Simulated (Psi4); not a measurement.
# SiH2 (SMILES [SiH2]): levels of theory compared

We compute a comparison of 6 runs (HF/STO-3G, HF/3-21G, FNO-QCISD(T)/3-21G, MP4/pcseg-2, CCSD/pcseg-1, CCSD(T)/cc-pVDZ) of SiH2. 

The results are computed with Psi4 1.11.

**1. The system as given**

SiH2: 3 atoms, total charge 0, spin state singlet. SMILES: `[SiH2]`. The shape is that of a PBE0-D4/def2-TZVP optimisation.

Bond lengths: Si1–H2 1.525 Å, Si1–H3 1.525 Å. Angles: H2–Si1–H3 91.2°.

**2. Energy and gradient at HF/STO-3G (run 1)**

Contents of h2si.inp:

```
memory 1600 MB

molecule m {
  0 1
  Si    -0.491200     0.468600    -0.213600
  H      0.840300     0.578600     0.522500
  H     -0.349100    -1.047200    -0.308900
  symmetry c1
}

set basis STO-3G
set reference rhf
set puream true
set e_convergence 1e-09
set d_convergence 1e-08
set scf_type pk

e_tot = gradient('hf')
print_variables()
```

On the command line:

```sh
$ psi4 h2si.inp h2si.out -n 1
```

h2si.out:

```text
[...]
  Running in c1 symmetry.
[...]
  Nuclear repulsion =    9.956246036569164
[...]
  Multiplicity = 1
[...]
  Nalpha       = 8
  Nbeta        = 8
[...]
    Number of basis functions: 11
[...]
   @RHF iter   1:  -286.66189266299062   -1.11836e+00   2.98276e-03 ADIIS/DIIS
[...]
   @RHF iter   7:  -286.66289925335269   -5.11591e-13   1.73255e-09 DIIS
[...]
    Orbital Energies [Eh]
    ---------------------
    Doubly Occupied:
       1A    -67.895264     2A     -5.896072     3A     -3.914108
       4A     -3.912850     5A     -3.911734     6A     -0.603192
       7A     -0.360610     8A     -0.233231
[...]
  @RHF Final Energy:  -286.66289925335269
   => Energetics <=
    Nuclear Repulsion Energy =              9.9562460365691638
    One-Electron Energy =                -419.7841708628399147
    Two-Electron Energy =                 123.1650255729180543
    Total Energy =                       -286.6628992533526912
[...]
 Multipole Moments:
 ------------------------------------------------------------------------------------
     Multipole            Electronic (a.u.)      Nuclear  (a.u.)        Total (a.u.)
 ------------------------------------------------------------------------------------
 L = 1.  Multiply by 2.5417464519 to convert [e a0] to [Debye]
 Dipole X            :         -1.4583661            1.3986185           -0.0597477
 Dipole Y            :          1.2871785           -1.2344223            0.0527562
 Dipole Z            :          0.0000000            0.0000000            0.0000000
 Magnitude           :                                                    0.0797057
[...]
  -Total Gradient:
     Atom            X                  Y                   Z
    ------   -----------------  -----------------  -----------------
       1       -0.032291932490     0.028511712023     0.000000000000
       2        0.030616562544     0.002146173692    -0.000000000000
       3        0.001675369946    -0.030657885716    -0.000000000000
[...]
```

Run time: 1.8 s. Hardware: 1 thread of Intel Xeon 6975P-C (Granite Rapids), shared host; peak memory 0.17 GiB.

**3. The energy at HF/3-21G (run 2)**

Contents of job.in:

```
memory 1600 MB

molecule geom {
  0 1
  Si
  H 1 r2
  H 1 r3 2 a3

  r2 = 1.525397
  r3 = 1.525426
  a3 = 91.17418
  units angstrom
  symmetry c1
  no_reorient
  no_com
}

set basis 3-21G
set reference rhf
set puream true
set e_convergence 1e-09
set d_convergence 1e-08
set scf_type pk

e_tot, wfn = energy('scf', return_wfn=True)
oeprop(wfn, 'DIPOLE', 'LOWDIN_CHARGES', 'MULLIKEN_CHARGES')
```

On the command line:

```sh
$ psi4 -n 1 job.in job.out
```

job.out:

```text
[...]
  Running in c1 symmetry.
[...]
  Nuclear repulsion =    9.956245088352896
[...]
  Multiplicity = 1
[...]
  Nalpha       = 8
  Nbeta        = 8
[...]
    Number of basis functions: 17
[...]
   @RHF iter   1:  -288.47971453029231   -5.79861e-01   3.57931e-03 DIIS/ADIIS
[...]
   @RHF iter   8:  -288.48407007045944   -1.08002e-12   5.28205e-09 DIIS
[...]
    Orbital Energies [Eh]
    ---------------------
    Doubly Occupied:
       1A    -68.311145     2A     -6.118841     3A     -4.211045
       4A     -4.210191     5A     -4.208802     6A     -0.686550
       7A     -0.454275     8A     -0.335820
[...]
  @RHF Final Energy:  -288.48407007045944
   => Energetics <=
    Nuclear Repulsion Energy =              9.9562450883528957
    One-Electron Energy =                -419.8072908550390707
    Two-Electron Energy =                 121.3669756962267456
    Total Energy =                       -288.4840700704594383
[...]
 Multipole Moments:
 ------------------------------------------------------------------------------------
     Multipole            Electronic (a.u.)      Nuclear  (a.u.)        Total (a.u.)
 ------------------------------------------------------------------------------------
 L = 1.  Multiply by 2.5417464519 to convert [e a0] to [Debye]
 Dipole X            :          1.1762862           -1.3325372           -0.1562510
 Dipole Y            :          1.1523639           -1.3054798           -0.1531159
 Dipole Z            :          0.0000000            0.0000000            0.0000000
 Magnitude           :                                                    0.2187666
[...]
  Mulliken Charges: (a.u.)
   Center  Symbol    Alpha    Beta     Spin     Total
       1    SI     6.76853  6.76853  0.00000  0.46295
       2     H     0.61574  0.61574  0.00000 -0.23148
       3     H     0.61574  0.61574  0.00000 -0.23147
   Total alpha =  8.00000, Total beta =  8.00000, Total charge = -0.00000
  Lowdin Charges: (a.u.)
   Center  Symbol    Alpha    Beta     Spin     Total
       1    SI     6.85756  6.85756  0.00000  0.28488
       2     H     0.57122  0.57122  0.00000 -0.14244
       3     H     0.57122  0.57122  0.00000 -0.14244
[...]
```

It took 1.6 s on 1 thread of Intel Xeon 6975P-C (Granite Rapids), shared host; peak memory 0.18 GiB.

Run 3 isn't shown in full; the table further down has it.

**4. The energy at MP4/pcseg-2 (run 4)**

Contents of job.json:

```json
{
  "schema_name": "qcschema_input",
  "schema_version": 1,
  "molecule": {
    "schema_name": "qcschema_molecule",
    "schema_version": 2,
    "symbols": ["Si", "H", "H"],
    "geometry": [-0.92823347, 0.88552566, -0.4036455, 1.58793686, 1.09339554, 0.9873819, -0.65970339, -1.9789212, -0.5837364],
    "molecular_charge": 0,
    "molecular_multiplicity": 1,
    "fix_symmetry": "c1",
    "fix_com": true,
    "fix_orientation": true
  },
  "driver": "energy",
  "model": {
    "method": "mp4",
    "basis": "pcseg-2"
  },
  "keywords": {
    "reference": "rhf",
    "freeze_core": true,
    "scf_type": "pk"
  }
}
```

On the command line:

```sh
$ psi4 --qcschema job.json -n 1 --memory 1600MB
```

stdout:

```text
[...]
  Running in c1 symmetry.
[...]
  Nuclear repulsion =    9.956246047361171
[...]
  Multiplicity = 1
[...]
  Nalpha       = 8
  Nbeta        = 8
[...]
    Number of basis functions: 62
[...]
   @RHF iter   1:  -290.01480165776024   -5.71679e-01   1.67755e-03 DIIS/ADIIS
[...]
   @RHF iter   9:  -290.02380397337339   -2.67164e-12   2.73141e-09 DIIS
[...]
    Orbital Energies [Eh]
    ---------------------
    Doubly Occupied:
       1A    -68.742001     2A     -6.132893     3A     -4.237353
       4A     -4.235563     5A     -4.234861     6A     -0.672756
       7A     -0.455648     8A     -0.339103
[...]
  @RHF Final Energy:  -290.02380397337339
   => Energetics <=
    Nuclear Repulsion Energy =              9.9562460473611711
    One-Electron Energy =                -421.8597446526291037
    Two-Electron Energy =                 121.8796946318945231
    Total Energy =                       -290.0238039733734468
[...]
 Multipole Moments:
 ------------------------------------------------------------------------------------
     Multipole            Electronic (a.u.)      Nuclear  (a.u.)        Total (a.u.)
 ------------------------------------------------------------------------------------
 L = 1.  Multiply by 2.5417464519 to convert [e a0] to [Debye]
 Dipole X            :         12.1251728          -12.0670351            0.0581377
 Dipole Y            :        -11.5672651           11.5118336           -0.0554315
 Dipole Z            :          5.2726764           -5.2473915            0.0252849
 Magnitude           :                                                    0.0842138
[...]
      * MP2 total energy:                   -290.127922940654
[...]
      * MP3 total energy:                   -290.148015202526
[...]
```

The result, in JSON:

```text
{
 "driver": "energy",
 "model": {
  "method": "mp4",
  "basis": "pcseg-2"
 },
 "success": true,
 "return_result": -290.154471944336,
 "properties": {
  "calcinfo_nbasis": 62,
  "calcinfo_nmo": 62,
  "calcinfo_nalpha": 8,
  "calcinfo_nbeta": 8,
  "calcinfo_natom": 3,
  "nuclear_repulsion_energy": 9.956246047361171,
  "return_energy": -290.154471944336,
  "scf_one_electron_energy": -421.8597446526291,
  "scf_two_electron_energy": 121.87969463189452,
  "scf_dipole_moment": [0.0581376685243189, -0.05543151224899212, 0.02528494373680612],
  "scf_total_energy": -290.0238039733734,
  "scf_iterations": 9,
  "mp2_same_spin_correlation_energy": -0.01040790521640831,
  "mp2_opposite_spin_correlation_energy": -0.09371106206462795,
  "mp2_singles_energy": 0.0,
  "mp2_doubles_energy": -0.10411896728103626,
  "mp2_correlation_energy": -0.10411896728103626,
  "mp2_total_energy": -290.1279229406544
 }
}
```

It took 2.8 s on 1 thread of Intel Xeon 6975P-C (Granite Rapids), shared host; peak memory 0.31 GiB.

Run 5 isn't shown in full; the table further down has it.

**5. A single-point energy at CCSD(T)/cc-pVDZ (run 6)**

Contents of h2si.py:

```python
import psi4

psi4.set_memory('1600 MB')
psi4.set_num_threads(1)
psi4.set_output_file('psi4.out', False)

molecule = psi4.geometry("""
0 1
Si    -0.92823347     0.88552566    -0.40364550
H      1.58793686     1.09339554     0.98738190
H     -0.65970339    -1.97892120    -0.58373640
units au
symmetry c1
""")

options = {'basis': 'cc-pVDZ', 'puream': True, 'e_convergence': 1e-09, 'd_convergence': 1e-08, 'scf_type': 'pk', 'num_frozen_docc': 5}
psi4.set_options(options)

result = psi4.energy('ccsd(t)', molecule=molecule)
print(f'total energy {result:.8f} hartree = {result * 27.211386:.5f} eV')
for k, v in sorted(psi4.core.scalar_variables().items()):
    print(f'{k:45s} {v:18.10f}')
```

On the command line:

```sh
$ python h2si.py
```

psi4.out:

```text
[...]
  Running in c1 symmetry.
[...]
  Nuclear repulsion =    9.956246047361175
[...]
  Multiplicity = 1
[...]
  Nalpha       = 8
  Nbeta        = 8
[...]
    Number of basis functions: 28
[...]
   @RHF iter   1:  -290.01198098976084   -5.66726e-01   2.45703e-03 ADIIS/DIIS
[...]
   @RHF iter   8:  -290.01832953017799   -3.46745e-12   6.63905e-09 DIIS
[...]
    Orbital Energies [Eh]
    ---------------------
    Doubly Occupied:
       1A    -68.805045     2A     -6.149819     3A     -4.253350
       4A     -4.251119     5A     -4.250000     6A     -0.674216
       7A     -0.453313     8A     -0.337997
[...]
  @RHF Final Energy:  -290.01832953017799
   => Energetics <=
    Nuclear Repulsion Energy =              9.9562460473611747
    One-Electron Energy =                -421.5994330278475672
    Two-Electron Energy =                 121.6248574503083830
    Total Energy =                       -290.0183295301779935
[...]
 Multipole Moments:
 ------------------------------------------------------------------------------------
     Multipole            Electronic (a.u.)      Nuclear  (a.u.)        Total (a.u.)
 ------------------------------------------------------------------------------------
 L = 1.  Multiply by 2.5417464519 to convert [e a0] to [Debye]
 Dipole X            :         -1.3284168            1.3986185            0.0702016
 Dipole Y            :          1.1724947           -1.2344223           -0.0619276
 Dipole Z            :         -0.0000000            0.0000000           -0.0000000
 Magnitude           :                                                    0.0936125
[...]
      * MP2 total energy                      = -290.106673824177392
[...]
      * CCSD total energy                     = -290.135174421183308
[...]
      * CCSD(T) total energy                  = -290.137420991602767
```

The script printed:

```text
total energy -290.13742099 hartree = -7895.04136 eV
(T) CORRECTION ENERGY                              -0.0022465704
CC D1 DIAGNOSTIC                                    0.0270166639
CC D2 DIAGNOSTIC                                    0.2222921033
CC NEW D1 DIAGNOSTIC                                0.0270166639
CC T1 DIAGNOSTIC                                    0.0136670502
CCSD CORRELATION ENERGY                            -0.1168448910
CCSD DOUBLES ENERGY                                -0.1168448910
CCSD ITERATIONS                                    15.0000000000
CCSD OPPOSITE-SPIN CORRELATION ENERGY              -0.1069761073
CCSD SAME-SPIN CORRELATION ENERGY                  -0.0098687837
CCSD SINGLES ENERGY                                 0.0000000000
CCSD TOTAL ENERGY                                -290.1351744212
CCSD(T) CORRELATION ENERGY                         -0.1190914614
CCSD(T) TOTAL ENERGY                             -290.1374209916
CURRENT CORRELATION ENERGY                         -0.1190914614
CURRENT ENERGY                                   -290.1374209916
CURRENT REFERENCE ENERGY                         -290.0183295302
DD SOLVATION ENERGY                                 0.0000000000
HF KINETIC ENERGY                                 289.9751477097
HF POTENTIAL ENERGY                              -579.9934772399
HF TOTAL ENERGY                                  -290.0183295302
HF VIRIAL RATIO                                     2.0001489156
MP2 CORRELATION ENERGY                             -0.0883442940
MP2 DOUBLES ENERGY                                 -0.0883442940
MP2 OPPOSITE-SPIN CORRELATION ENERGY               -0.0792061462
MP2 SAME-SPIN CORRELATION ENERGY                   -0.0091381478
MP2 SINGLES ENERGY                                 -0.0000000000
MP2 TOTAL ENERGY                                 -290.1066738242
NUCLEAR REPULSION ENERGY                            9.9562460474
ONE-ELECTRON ENERGY                              -421.5994330278
PCM POLARIZATION ENERGY                             0.0000000000
PE ENERGY                                           0.0000000000
SCF ITERATION ENERGY                             -290.0183295302
SCF ITERATIONS                                      8.0000000000
SCF TOTAL ENERGY                                 -290.0183295302
TWO-ELECTRON ENERGY                               121.6248574503
```

It took 2.2 s on 1 thread of Intel Xeon 6975P-C (Granite Rapids), shared host; peak memory 0.27 GiB.

**6. Overview of the runs**

```tsv
run	level	task	integrals	integral approximation	energy (Eh)	HOMO energy (eV)	LUMO energy (eV)	HOMO–LUMO gap (eV)	wall time
1	HF/STO-3G	gradient	pk	none	-286.662899	-6.35	5.98	12.33	1.8 s
2	HF/3-21G	energy	pk	none	-288.484070	-9.14	0.12	9.26	1.6 s
3	FNO-QCISD(T)/3-21G (density fitting)	energy	df	program's default	-288.548968	-9.14	0.12	9.26	1.6 s
4	MP4/pcseg-2	energy	pk	none	-290.154472	-9.23	0.07	9.30	2.8 s
5	CCSD/pcseg-1	energy	pk	none	-290.098988	-9.22	0.04	9.26	1.6 s
6	CCSD(T)/cc-pVDZ	energy	pk	none	-290.137421	-9.20	0.28	9.48	2.2 s
```

**7. What came out**

| quantity | value |
| --- | --- |
| run 6: total energy | -290.13742 Eh |
| run 6: HOMO energy (Hartree–Fock orbitals) | -9.20 eV |
| run 6: LUMO energy (Hartree–Fock orbitals) | 0.28 eV |
| run 6: HOMO–LUMO gap (Hartree–Fock orbitals) | 9.48 eV |
| run 6: correlation energy (5 core orbitals frozen) | -119.1 mEh |
| run 6: (T) correction | -2.25 mEh |
| run 6: T1 diagnostic | 0.014 |

In run 1 the basis is minimal, so dipoles, gaps and forces are rough. All runs together took 12 s, the longest 2.8 s.
